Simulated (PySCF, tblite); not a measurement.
# C₄H₉N: protonation, NMR shifts

Wanted: protonation, NMR shifts for C₄H₉N (`C1CCNC1`).

Programs: tblite 0.8.0 and PySCF 2.14.0, with routines of our own; each step states its level. All values are computed. Atoms count from 0.

## Step 1: The system as given

14 atoms, charge 0, multiplicity 1; geometry from: start built from the parent or by distance geometry.

## Step 2: Geometry optimisation with GFN2-xTB

The job: settings as JSON, then the geometry in Å.

```
{"job": {"kind": "relax", "xc": "GFN2-xTB", "basis": "xTB"}, "charge": 0, "multiplicity": 1}
C     -0.217400    -1.129400    -0.050300
C      1.049200    -0.338500     0.164900
C      0.664300     1.075900    -0.040200
N     -0.698800     1.035300    -0.642900
C     -1.240500    -0.023000     0.263000
H     -0.315000    -1.448600    -1.123400
H     -0.318000    -1.965800     0.637000
H      1.834900    -0.662000    -0.527300
H      1.408100    -0.460500     1.244900
H      0.492100     1.529200     0.975200
H      1.338000     1.659700    -0.665000
H     -0.668900     0.665000    -1.613700
H     -2.278200    -0.286600     0.052800
H     -1.051000     0.348400     1.280600
```

On the command line:

```console
$ OMP_NUM_THREADS=1 python redox_run.py task.json out
```

This one command runs all jobs of the session in turn.

The log of the run:

```text
step      E/eV     max force
  0    -436.72731    2.850
  1    -436.93579    0.918
  2    -437.00348    0.746
  3    -437.07183    0.605
  4    -437.10630    0.463
  5    -437.13814    0.509
  6    -437.16909    0.482
  7    -437.19861    0.488
  8    -437.21839    0.339
  9    -437.23496    0.312
 10    -437.25386    0.418
 11    -437.27627    0.510
 12    -437.29771    0.442
 13    -437.31051    0.206
 14    -437.31500    0.161
 15    -437.31738    0.115
 16    -437.31963    0.110
 17    -437.32122    0.087
 18    -437.32226    0.080
 19    -437.32304    0.084
 20    -437.32382    0.075
 21    -437.32453    0.056
 22    -437.32501    0.052
 23    -437.32529    0.047
 24    -437.32551    0.039
 25    -437.32570    0.028
 26    -437.32584    0.028
 27    -437.32593    0.023
 28    -437.32600    0.019
 29    -437.32605    0.016
 30    -437.32610    0.019
 31    -437.32616    0.022
 32    -437.32625    0.027
 33    -437.32638    0.033
 34    -437.32658    0.038
 35    -437.32682    0.036
 36    -437.32708    0.039
 37    -437.32735    0.041
 38    -437.32768    0.046
 39    -437.32815    0.064
 40    -437.32876    0.077
 41    -437.32953    0.089
 42    -437.33046    0.084
 43    -437.33150    0.078
 44    -437.33254    0.076
 45    -437.33346    0.059
 46    -437.33420    0.062
 47    -437.33451    0.062
 48    -437.33473    0.084
 49    -437.33513    0.032
 50    -437.33526    0.031
 51    -437.33551    0.032
 52    -437.33557    0.023
 53    -437.33564    0.018
 54    -437.33566    0.012
 55    -437.33568    0.009
```

Along the way: (not every step is listed)

| step | energy from step 0 (eV) | largest force (eV/Å) |
| --- | --- | --- |
| 0 | 0.0000 | 2.8495 |
| 1 | -0.2085 | 0.9176 |
| 2 | -0.2762 | 0.7465 |
| 3 | -0.3445 | 0.6053 |
| 4 | -0.3790 | 0.4632 |
| 5 | -0.4108 | 0.5088 |
| 6 | -0.4418 | 0.4823 |
| 7 | -0.4713 | 0.4882 |
| 8 | -0.4911 | 0.3392 |
| 12 | -0.5704 | 0.4423 |
| 16 | -0.5923 | 0.1104 |
| 20 | -0.5965 | 0.0747 |
| 24 | -0.5982 | 0.0387 |
| 28 | -0.5987 | 0.0193 |
| 32 | -0.5989 | 0.0267 |
| 36 | -0.5998 | 0.0394 |
| 40 | -0.6014 | 0.0770 |
| 44 | -0.6052 | 0.0764 |
| 48 | -0.6074 | 0.0837 |
| 50 | -0.6080 | 0.0313 |
| 51 | -0.6082 | 0.0321 |
| 52 | -0.6083 | 0.0226 |
| 53 | -0.6083 | 0.0180 |
| 54 | -0.6084 | 0.0124 |
| 55 | -0.6084 | 0.0091 |

Close pairs (by a distance rule), those that changed most:

| bond | before (Å) | after (Å) | change (Å) |
| --- | --- | --- | --- |
| C1–C2 | 1.480 | 1.545 | +0.065 |
| C1–H8 | 1.145 | 1.088 | -0.056 |
| N3–C4 | 1.495 | 1.454 | -0.041 |
| C2–N3 | 1.491 | 1.454 | -0.037 |
| C0–H5 | 1.124 | 1.090 | -0.033 |
| C2–H9 | 1.125 | 1.094 | -0.031 |
| C0–C1 | 1.509 | 1.539 | +0.030 |
| N3–H11 | 1.039 | 1.017 | -0.022 |

The end geometry stands in the next job.

## Step 3: Infrared spectrum with GFN2-xTB

The job: settings as JSON, then the geometry in Å.

```
{"job": {"kind": "ir", "xc": "GFN2-xTB", "basis": "xTB"}, "charge": 0, "multiplicity": 1}
C     -0.208857    -1.153777     0.128048
C      1.116526    -0.373903     0.070477
C      0.676879     1.106760     0.026887
N     -0.685176     1.123509    -0.481634
C     -1.290600    -0.050920     0.125107
H     -0.317892    -1.795633    -0.746771
H     -0.281199    -1.778497     1.016024
H      1.679132    -0.630460    -0.827672
H      1.749847    -0.572979     0.932956
H      0.651516     1.517716     1.040537
H      1.328918     1.729539    -0.584393
H     -0.666245     1.006195    -1.491827
H     -2.196748    -0.341564    -0.405002
H     -1.557457     0.213068     1.152931
```

The log of the run:

```text
mode    cm-1     km/mol
  1      68.1      0.12
  2     291.0      6.64
  3     613.0      1.96
  4     639.6      1.82
  5     813.7      4.60
  6     861.4      1.14
  7     885.2     68.83
  8     949.5     13.90
  9     975.0      0.14
 10     979.4     43.71
 11    1010.1      7.37
 12    1047.9      6.00
 13    1089.1      6.59
 14    1134.9     14.02
 15    1178.9      0.54
 16    1181.4      8.12
 17    1211.7      2.58
 18    1250.0      1.96
 19    1275.3      0.15
 20    1291.4      1.24
 21    1298.1      0.00
 22    1311.0     16.26
 23    1397.0     13.16
 24    1479.0      0.10
 25    1489.3      0.54
 26    1491.8      0.01
 27    1509.7      0.19
 28    2945.9      5.30
 29    2948.9     60.47
 30    2980.2      0.60
 31    2995.6     78.34
 32    3004.3     54.60
 33    3006.4     48.60
 34    3011.9     64.91
 35    3020.6     53.69
 36    3340.8     18.75
ZPE 334.818  H(298)-E 350.233  G(298)-E 261.863 kJ/mol  S 296.39 J/(mol K)
```

The strongest bands and the atoms that carry them (share of the mass-weighted mode):

| cm⁻¹ | km/mol | atoms |
| --- | --- | --- |
| 885 | 68.8 | H11 44 %, N3 27 % |
| 979 | 43.7 | C4 22 %, N3 22 %, C2 22 % |
| 2949 | 60.5 | H9 62 %, H13 28 % |
| 2996 | 78.3 | H7 35 %, H5 35 % |
| 3004 | 54.6 | H10 51 %, H12 30 % |
| 3006 | 48.6 | H12 49 %, H10 26 % |
| 3012 | 64.9 | H8 46 %, H6 27 % |
| 3021 | 53.7 | H6 56 %, H8 33 % |

## Step 4: Geometry optimisation at PBE0-D3(BJ)/def2-SVP

The job, as its differences from that of step 3:

```diff
@@ -1,2 +1,2 @@
-{"job": {"kind": "ir", "xc": "GFN2-xTB", "basis": "xTB"}, "charge": 0, "multiplicity": 1}
+{"job": {"xc": "PBE0", "basis": "def2-SVP", "d3": "d3bj", "grid": 1, "kind": "geom"}, "charge": 0, "multiplicity": 1}
 C     -0.208857    -1.153777     0.128048
```

The log of the run:

```text
step   0  E = -212.18383187  max force = 0.009765
step   1  E = -212.18470199  max force = 0.002209
step   2  E = -212.18471755  max force = 0.000130
step   3  E = -212.18471484  max force = 0.000130
optimisation converged
```

Run time: 28 s. Hardware: 1 thread of Arm Neoverse N1, shared host; peak memory 0.49 GiB.

Step by step:

| step | energy from step 0 (eV) | largest force component (eV/Å) |
| --- | --- | --- |
| 0 | 0.0000 | 0.5021 |
| 1 | -0.0237 | 0.1136 |
| 2 | -0.0241 | 0.0067 |
| 3 | -0.0240 | 0.0067 |

Distances of close pairs at the start and the end, largest changes first:

| bond | before (Å) | after (Å) | change (Å) |
| --- | --- | --- | --- |
| C0–H6 | 1.088 | 1.100 | +0.012 |
| C1–H8 | 1.088 | 1.100 | +0.012 |
| C0–H5 | 1.090 | 1.101 | +0.011 |
| C4–H12 | 1.089 | 1.100 | +0.011 |
| C1–H7 | 1.090 | 1.101 | +0.011 |
| C2–H10 | 1.089 | 1.100 | +0.011 |
| C2–H9 | 1.094 | 1.104 | +0.010 |
| C4–H13 | 1.094 | 1.104 | +0.010 |

The final coordinates are the input of the step that follows.

| at the end point | value |
| --- | --- |
| point group (found at 0.08 Å tolerance) | Cs |
| rotational constants (GHz, main isotopes) | 6.912, 6.728, 3.926 |
| dipole moment (D) | 1.22 |

## Step 5: Harmonic vibrations (C4H9N): PBE0-D3(BJ)/def2-SVP

The job: settings as JSON, then the geometry in Å.

```
{"job": {"xc": "PBE0", "basis": "def2-SVP", "d3": "d3bj", "grid": 2, "kind": "hessian"}, "charge": 0, "multiplicity": 1}
C     -0.217205    -1.150706     0.140614
C      1.115805    -0.372724     0.089309
C      0.680063     1.107831     0.017365
N     -0.679989     1.125610    -0.495899
C     -1.294099    -0.044542     0.109531
H     -0.317034    -1.812086    -0.734224
H     -0.303474    -1.789535     1.032458
H      1.696599    -0.650441    -0.804012
H      1.758507    -0.572912     0.959826
H      0.675728     1.546011     1.031028
H      1.343405     1.733925    -0.597449
H     -0.653790     0.999241    -1.506951
H     -2.209659    -0.334188    -0.427033
H     -1.595068     0.213631     1.140289
```

The log of the run:

```text
coarse grid: 10992 points
cycle   1  E = -212.1265819194  dE =  4.371e-01  |g| = 3.265e-01  |ddm| = 3.672e+00
cycle   2  E = -212.1236850860  dE =  2.897e-03  |g| = 3.624e-01  |ddm| = 8.889e-01
cycle   3  E = -212.1559038933  dE = -3.222e-02  |g| = 4.273e-02  |ddm| = 4.790e-01
cycle   4  E = -212.1562563341  dE = -3.524e-04  |g| = 1.105e-02  |ddm| = 5.236e-02
cycle   5  E = -212.1562757200  dE = -1.939e-05  |g| = 6.482e-03  |ddm| = 1.948e-02
cycle   6  E = -212.1562853663  dE = -9.646e-06  |g| = 4.170e-04  |ddm| = 6.534e-03
final grid: 104176 points
cycle   7  E = -212.1846861162  dE = -2.390e-05  |g| = 7.709e-03  |ddm| = 3.219e-02
cycle   8  E = -212.1846790603  dE =  7.056e-06  |g| = 9.448e-03  |ddm| = 1.896e-02
cycle   9  E = -212.1847017387  dE = -2.268e-05  |g| = 3.208e-04  |ddm| = 1.040e-02
cycle  10  E = -212.1847017599  dE = -2.115e-08  |g| = 1.032e-04  |ddm| = 4.867e-04
cycle  11  E = -212.1847017617  dE = -1.827e-09  |g| = 4.734e-05  |ddm| = 1.414e-04
cycle  12  E = -212.1847017622  dE = -4.769e-10  |g| = 3.708e-06  |ddm| = 5.245e-05
cycle  13  E = -212.1847017622  dE = -4.775e-12  |g| = 1.214e-06  |ddm| = 7.000e-06
converged SCF energy = -212.1847017622

mode    cm-1
  1      34.2
  2     295.1
  3     622.3
  4     640.3
  5     793.0
  6     842.3
  7     853.2
  8     913.3
  9     937.2
 10     966.3
 11     992.5
 12    1049.7
 13    1057.6
 14    1160.3
 15    1209.4
 16    1210.8
 17    1245.1
 18    1274.6
 19    1294.9
 20    1332.8
 21    1334.4
 22    1366.6
 23    1452.7
 24    1459.5
 25    1469.9
 26    1472.2
 27    1488.5
 28    3049.1
 29    3051.7
 30    3073.5
 31    3084.7
 32    3124.3
 33    3132.3
 34    3136.9
 35    3145.7
 36    3543.4
ZPE 341.596  H(298)-E 357.229  G(298)-E 268.141 kJ/mol  S 298.80 J/(mol K)
```

Run time: 6.2 min. Hardware: 1 thread of Arm Neoverse N1, shared host; peak memory 1.6 GiB.

Zero-point energy 341.60 kJ/mol (xTB gave 334.82).

## Step 6: Single point (C4H9N): wB97X-D3(BJ)/def2-TZVP

Geometry: PBE0-D3(BJ)/def2-SVP.

The job, as its differences from that of step 5:

```diff
@@ -1,2 +1,2 @@
-{"job": {"xc": "PBE0", "basis": "def2-SVP", "d3": "d3bj", "grid": 2, "kind": "hessian"}, "charge": 0, "multiplicity": 1}
+{"job": {"kind": "sp", "xc": "wB97X", "basis": "def2-TZVP", "d3": "d3bj", "grid": 2}, "charge": 0, "multiplicity": 1}
 C     -0.217205    -1.150706     0.140614
```

The log of the run:

```text
coarse grid: 10992 points
cycle   1  E = -212.7688253117  dE =  7.415e-01  |g| = 2.811e-01  |ddm| = 2.528e+00
cycle   2  E = -212.7839772987  dE = -1.515e-02  |g| = 1.796e-01  |ddm| = 4.035e-01
cycle   3  E = -212.7897526469  dE = -5.775e-03  |g| = 4.929e-02  |ddm| = 1.543e-01
cycle   4  E = -212.7902659271  dE = -5.133e-04  |g| = 1.007e-02  |ddm| = 5.316e-02
cycle   5  E = -212.7902930522  dE = -2.713e-05  |g| = 3.227e-03  |ddm| = 1.686e-02
cycle   6  E = -212.7902960215  dE = -2.969e-06  |g| = 7.431e-04  |ddm| = 5.080e-03
final grid: 104176 points
cycle   7  E = -212.7735533357  dE = -4.970e-05  |g| = 3.006e-03  |ddm| = 4.455e-02
cycle   8  E = -212.7735546077  dE = -1.272e-06  |g| = 2.132e-03  |ddm| = 5.660e-03
cycle   9  E = -212.7735556423  dE = -1.035e-06  |g| = 2.637e-04  |ddm| = 1.583e-03
cycle  10  E = -212.7735556695  dE = -2.718e-08  |g| = 5.052e-05  |ddm| = 7.578e-04
cycle  11  E = -212.7735556708  dE = -1.367e-09  |g| = 1.557e-05  |ddm| = 1.863e-04
converged SCF energy = -212.7735556708
```

It took 18 s on 1 thread of Arm Neoverse N1, shared host; peak memory 0.69 GiB.

## Step 7: Optimising the geometry with GFN2-xTB

This step treats C₄H₁₀N+, `C1CC[NH2+]C1`.

The job: settings as JSON, then the geometry in Å.

```
{"job": {"kind": "relax", "xc": "GFN2-xTB", "basis": "xTB"}, "charge": 1, "multiplicity": 1}
C     -0.201000    -1.156800     0.135300
C      1.105100    -0.364100     0.066300
C      0.697500     1.100200     0.020600
N     -0.682500     1.140200    -0.516500
C     -1.297300    -0.048400     0.120900
H     -0.328000    -1.813800    -0.743000
H     -0.303100    -1.783700     1.021500
H      1.708000    -0.641400    -0.799000
H      1.767500    -0.579700     0.958600
H      0.666400     1.543300     1.036300
H      1.336500     1.730000    -0.604300
H     -0.662200     0.992500    -1.507100
H     -2.220800    -0.331800    -0.410400
H     -1.587600     0.211700     1.131400
H     -1.148900     1.997700    -0.124900
```

The log of the run:

```text
step      E/eV     max force
  0    -439.65405    2.046
  1    -439.76497    0.844
  2    -439.79997    0.645
  3    -439.83783    0.347
  4    -439.84674    0.217
  5    -439.85279    0.227
  6    -439.85741    0.228
  7    -439.86107    0.147
  8    -439.86274    0.114
  9    -439.86345    0.101
 10    -439.86397    0.083
 11    -439.86460    0.083
 12    -439.86529    0.082
 13    -439.86606    0.070
 14    -439.86686    0.062
 15    -439.86762    0.072
 16    -439.86823    0.074
 17    -439.86869    0.058
 18    -439.86908    0.044
 19    -439.86946    0.051
 20    -439.86986    0.053
 21    -439.87028    0.058
 22    -439.87072    0.056
 23    -439.87120    0.051
 24    -439.87169    0.053
 25    -439.87206    0.043
 26    -439.87229    0.035
 27    -439.87244    0.030
 28    -439.87258    0.033
 29    -439.87267    0.023
 30    -439.87271    0.010
 31    -439.87272    0.007
```

Step by step:

| step | energy from step 0 (eV) | largest force (eV/Å) |
| --- | --- | --- |
| 0 | 0.0000 | 2.0460 |
| 1 | -0.1109 | 0.8441 |
| 2 | -0.1459 | 0.6450 |
| 3 | -0.1838 | 0.3473 |
| 4 | -0.1927 | 0.2165 |
| 5 | -0.1987 | 0.2269 |
| 6 | -0.2034 | 0.2278 |
| 7 | -0.2070 | 0.1470 |
| 8 | -0.2087 | 0.1139 |
| 9 | -0.2094 | 0.1009 |
| 10 | -0.2099 | 0.0831 |
| 11 | -0.2106 | 0.0829 |
| 12 | -0.2112 | 0.0820 |
| 13 | -0.2120 | 0.0705 |
| 14 | -0.2128 | 0.0621 |
| 15 | -0.2136 | 0.0715 |
| 16 | -0.2142 | 0.0740 |
| 17 | -0.2146 | 0.0577 |
| 18 | -0.2150 | 0.0438 |
| 19 | -0.2154 | 0.0513 |
| 20 | -0.2158 | 0.0530 |
| 21 | -0.2162 | 0.0583 |
| 22 | -0.2167 | 0.0564 |
| 23 | -0.2172 | 0.0509 |
| 24 | -0.2176 | 0.0535 |
| 25 | -0.2180 | 0.0431 |
| 26 | -0.2182 | 0.0347 |
| 27 | -0.2184 | 0.0303 |
| 28 | -0.2185 | 0.0326 |
| 29 | -0.2186 | 0.0234 |
| 30 | -0.2187 | 0.0102 |
| 31 | -0.2187 | 0.0073 |

Close pairs (by a distance rule), those that changed most:

| bond | before (Å) | after (Å) | change (Å) |
| --- | --- | --- | --- |
| C1–H8 | 1.132 | 1.087 | -0.045 |
| C0–C4 | 1.559 | 1.528 | -0.031 |
| N3–H14 | 1.052 | 1.024 | -0.027 |
| N3–H11 | 1.002 | 1.026 | +0.025 |
| C2–H9 | 1.109 | 1.091 | -0.018 |
| C0–H5 | 1.104 | 1.089 | -0.016 |
| C4–H12 | 1.102 | 1.089 | -0.014 |
| C0–C1 | 1.529 | 1.542 | +0.013 |

The next job starts from the end point, and lists it.

## Step 8: Vibrational analysis with GFN2-xTB

The job: settings as JSON, then the geometry in Å.

```
{"job": {"kind": "ir", "xc": "GFN2-xTB", "basis": "xTB"}, "charge": 1, "multiplicity": 1}
C     -0.226204    -1.133151     0.117132
C      1.105582    -0.357182     0.067369
C      0.708261     1.119462     0.064931
N     -0.669076     1.108371    -0.492887
C     -1.311959    -0.058434     0.165263
H     -0.337718    -1.758777    -0.766692
H     -0.286636    -1.782287     0.986275
H      1.663877    -0.612153    -0.831442
H      1.739895    -0.583673     0.920024
H      0.663838     1.516832     1.079818
H      1.371706     1.743562    -0.531299
H     -0.622218     0.938452    -1.503982
H     -2.228248    -0.347403    -0.346820
H     -1.550139     0.215014     1.194065
H     -1.171440     1.987284    -0.336127
```

The log of the run:

```text
mode    cm-1     km/mol
  1       4.7      0.53
  2     268.0      6.67
  3     559.2     15.50
  4     615.4      0.46
  5     807.8      5.23
  6     847.8      2.98
  7     869.3     24.30
  8     934.5     14.40
  9     953.9      2.98
 10     959.5      2.97
 11    1011.7      4.81
 12    1021.7      7.13
 13    1067.7      5.59
 14    1114.4      0.60
 15    1124.1     12.14
 16    1162.1      0.02
 17    1189.7      1.66
 18    1208.9      8.61
 19    1219.6      6.86
 20    1268.7     58.22
 21    1295.3     24.79
 22    1301.7      5.56
 23    1304.5      3.01
 24    1317.9      4.76
 25    1451.1     19.07
 26    1451.2     31.84
 27    1467.2     60.52
 28    1477.6     12.19
 29    1500.1      4.14
 30    3014.4      0.51
 31    3016.4      1.01
 32    3027.2      0.53
 33    3036.7      5.83
 34    3041.0      2.48
 35    3042.4      6.31
 36    3056.8      1.50
 37    3063.9      0.68
 38    3235.6     32.97
 39    3263.3     42.17
ZPE 368.288  H(298)-E 384.412  G(298)-E 292.225 kJ/mol  S 309.20 J/(mol K)
```

Which atoms move in the most intense modes:

| cm⁻¹ | km/mol | atoms |
| --- | --- | --- |
| 869 | 24.3 | H14 23 %, N3 19 %, H11 16 % |
| 1269 | 58.2 | H11 25 %, N3 17 %, H14 14 %, H12 12 % |
| 1295 | 24.8 | H11 23 %, H13 17 %, H9 13 % |
| 1451 | 19.1 | H10 30 %, H9 29 %, H14 10 %, H11 10 % |
| 1451 | 31.8 | H12 26 %, H13 25 %, H14 20 %, H11 19 % |
| 1467 | 60.5 | H14 15 %, H11 15 %, H9 14 %, H13 13 % |
| 3236 | 33.0 | H11 93 % |
| 3263 | 42.2 | H14 93 % |

## Step 9: Relaxing the molecule at PBE0-D3(BJ)/def2-SVP

This step treats C4H10N+, `C1CC[NH2+]C1`.

The job, as its differences from that of step 8:

```diff
@@ -1,2 +1,2 @@
-{"job": {"kind": "ir", "xc": "GFN2-xTB", "basis": "xTB"}, "charge": 1, "multiplicity": 1}
+{"job": {"xc": "PBE0", "basis": "def2-SVP", "d3": "d3bj", "grid": 1, "kind": "geom"}, "charge": 1, "multiplicity": 1}
 C     -0.226204    -1.133151     0.117132
```

The log of the run:

```text
step   0  E = -212.56063268  max force = 0.014621
step   1  E = -212.56225003  max force = 0.002300
step   2  E = -212.56227848  max force = 0.000281
step   3  E = -212.56227786  max force = 0.000061
optimisation converged
```

It took 29 s on 1 thread of Arm Neoverse N1, shared host; peak memory 0.52 GiB.

The steps of the relaxation:

| step | energy from step 0 (eV) | largest force component (eV/Å) |
| --- | --- | --- |
| 0 | 0.0000 | 0.7518 |
| 1 | -0.0440 | 0.1183 |
| 2 | -0.0448 | 0.0144 |
| 3 | -0.0448 | 0.0031 |

Close pairs (by a distance rule), those that changed most:

| bond | before (Å) | after (Å) | change (Å) |
| --- | --- | --- | --- |
| C2–N3 | 1.486 | 1.501 | +0.015 |
| N3–C4 | 1.486 | 1.501 | +0.015 |
| C0–H6 | 1.086 | 1.098 | +0.011 |
| C1–H8 | 1.087 | 1.098 | +0.011 |
| C0–H5 | 1.089 | 1.099 | +0.011 |
| C1–H7 | 1.088 | 1.099 | +0.011 |
| C2–H10 | 1.089 | 1.098 | +0.009 |
| C4–H12 | 1.089 | 1.098 | +0.009 |

The end geometry stands in the next job.

| at the end point | value |
| --- | --- |
| point group (found at 0.08 Å tolerance) | Cs |
| rotational constants (GHz, main isotopes) | 6.611, 6.463, 3.766 |

## Step 10: Harmonic vibrations (C4H10N+): PBE0-D3(BJ)/def2-SVP

The job: settings as JSON, then the geometry in Å.

```
{"job": {"xc": "PBE0", "basis": "def2-SVP", "d3": "d3bj", "grid": 2, "kind": "hessian"}, "charge": 1, "multiplicity": 1}
C     -0.226479    -1.143913     0.116553
C      1.112012    -0.369256     0.072832
C      0.737316     1.111250     0.057031
N     -0.667080     1.114061    -0.473320
C     -1.319990    -0.080893     0.157676
H     -0.339013    -1.782062    -0.771465
H     -0.305507    -1.804109     0.990023
H      1.689584    -0.635011    -0.823612
H      1.754044    -0.586687     0.936334
H      0.687457     1.543442     1.066187
H      1.370612     1.752272    -0.569769
H     -0.654769     1.005152    -1.495468
H     -2.241652    -0.329286    -0.384382
H     -1.581727     0.214795     1.183360
H     -1.165432     1.990892    -0.281253
```

The log of the run:

```text
coarse grid: 11608 points
cycle   1  E = -212.5040822108  dE =  7.116e-01  |g| = 3.284e-01  |ddm| = 3.687e+00
cycle   2  E = -212.5016916796  dE =  2.391e-03  |g| = 3.812e-01  |ddm| = 9.244e-01
cycle   3  E = -212.5349502334  dE = -3.326e-02  |g| = 4.214e-02  |ddm| = 3.625e-01
cycle   4  E = -212.5352806718  dE = -3.304e-04  |g| = 1.312e-02  |ddm| = 4.760e-02
cycle   5  E = -212.5353146180  dE = -3.395e-05  |g| = 5.246e-03  |ddm| = 1.593e-02
cycle   6  E = -212.5353211452  dE = -6.527e-06  |g| = 4.319e-04  |ddm| = 4.935e-03
final grid: 109544 points
cycle   7  E = -212.5622381189  dE = -3.199e-05  |g| = 7.668e-03  |ddm| = 2.857e-02
cycle   8  E = -212.5622329404  dE =  5.178e-06  |g| = 9.058e-03  |ddm| = 1.514e-02
cycle   9  E = -212.5622534652  dE = -2.052e-05  |g| = 4.114e-04  |ddm| = 8.084e-03
cycle  10  E = -212.5622534970  dE = -3.177e-08  |g| = 1.694e-04  |ddm| = 5.234e-04
cycle  11  E = -212.5622535026  dE = -5.593e-09  |g| = 3.944e-05  |ddm| = 1.412e-04
cycle  12  E = -212.5622535029  dE = -3.266e-10  |g| = 5.164e-06  |ddm| = 3.675e-05
cycle  13  E = -212.5622535029  dE = -5.514e-12  |g| = 1.541e-06  |ddm| = 5.968e-06
converged SCF energy = -212.5622535029

mode    cm-1
  1     -31.9
  2     270.1
  3     581.3
  4     635.4
  5     775.4
  6     834.9
  7     899.6
  8     901.0
  9     922.6
 10     926.6
 11    1008.6
 12    1041.3
 13    1052.8
 14    1089.0
 15    1201.7
 16    1213.6
 17    1244.7
 18    1282.5
 19    1291.1
 20    1324.5
 21    1343.3
 22    1387.4
 23    1388.9
 24    1401.0
 25    1462.6
 26    1474.7
 27    1480.2
 28    1497.2
 29    1626.8
 30    3112.5
 31    3117.9
 32    3118.6
 33    3119.8
 34    3171.1
 35    3181.2
 36    3195.3
 37    3196.8
 38    3455.7
 39    3520.3
ZPE 381.488  H(298)-E 397.351  G(298)-E 307.605 kJ/mol  S 301.01 J/(mol K)
```

Run time: 7.6 min. Hardware: 1 thread of Arm Neoverse N1, shared host; peak memory 1.7 GiB.

Zero-point energy 381.49 kJ/mol (xTB gave 368.29). The log holds an imaginary mode, so this geometry is no minimum and the value is not that of one.

(Part 1 of 2 ends here.)
